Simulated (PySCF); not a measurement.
# ethynylcyclobutane (C#CC1CCC1, C6H8)

Molfile (atoms numbered from 1):
```
C6H8
     RDKit          3D

 14 14  0  0  0  0  0  0  0  0999 V2000
    2.8308   -0.2483   -0.5602 C   0  0  0  0  0  0  0  0  0  0  0  0
    1.6240   -0.1599   -0.6309 C   0  0  0  0  0  0  0  0  0  0  0  0
    0.1793   -0.0458   -0.6884 C   0  0  0  0  0  0  0  0  0  0  0  0
   -0.5001    1.2784   -0.2527 C   0  0  0  0  0  0  0  0  0  0  0  0
   -1.6347    0.4427    0.3657 C   0  0  0  0  0  0  0  0  0  0  0  0
   -0.6866   -0.7694    0.3754 C   0  0  0  0  0  0  0  0  0  0  0  0
    3.9000   -0.3265   -0.4965 H   0  0  0  0  0  0  0  0  0  0  0  0
   -0.1681   -0.3239   -1.6980 H   0  0  0  0  0  0  0  0  0  0  0  0
   -0.7454    2.0027   -1.0431 H   0  0  0  0  0  0  0  0  0  0  0  0
    0.1017    1.7842    0.5168 H   0  0  0  0  0  0  0  0  0  0  0  0
   -2.0507    0.7756    1.3276 H   0  0  0  0  0  0  0  0  0  0  0  0
   -2.4666    0.3014   -0.3416 H   0  0  0  0  0  0  0  0  0  0  0  0
   -1.0879   -1.7585    0.1105 H   0  0  0  0  0  0  0  0  0  0  0  0
   -0.1384   -0.8525    1.3255 H   0  0  0  0  0  0  0  0  0  0  0  0
  1  2  3  0
  2  3  1  0
  3  4  1  0
  4  5  1  0
  5  6  1  0
  6  3  1  0
  1  7  1  0
  3  8  1  0
  4  9  1  0
  4 10  1  0
  5 11  1  0
  5 12  1  0
  6 13  1  0
  6 14  1  0
M  END
```

Computed, not measured: quadratic response CAM-B3LYP/def2-TZVPD first hyperpolarisability, Taylor convention, gas phase (PySCF 2.14.0). Geometry: PBE0-D3(BJ)/def2-SVP.

Problem. Give the tensor of the static β(0;0,0) in the axes of these coordinates.

Solution. In au, Taylor convention; rows are the first index (the induced dipole):
```csv
,xx,yy,zz,xy,xz,yz
x,-82.0,+3.0,-3.1,+9.5,+4.1,-2.4
y,+9.5,+1.2,-7.7,+3.0,-2.4,+1.0
z,+4.1,+1.0,-19.3,-2.4,-3.1,-7.7
```
Norm of βᵢ = ⅓ Σⱼ (βᵢⱼⱼ + βⱼᵢⱼ + βⱼⱼᵢ): 83.5 au, hyper-Rayleigh value 35.5 au.

The PySCF run behind this (14 atoms in its input) took 53 s of wall time on one thread of Arm Neoverse V1, with a peak memory of 1.1 GiB. The host was shared with other jobs.
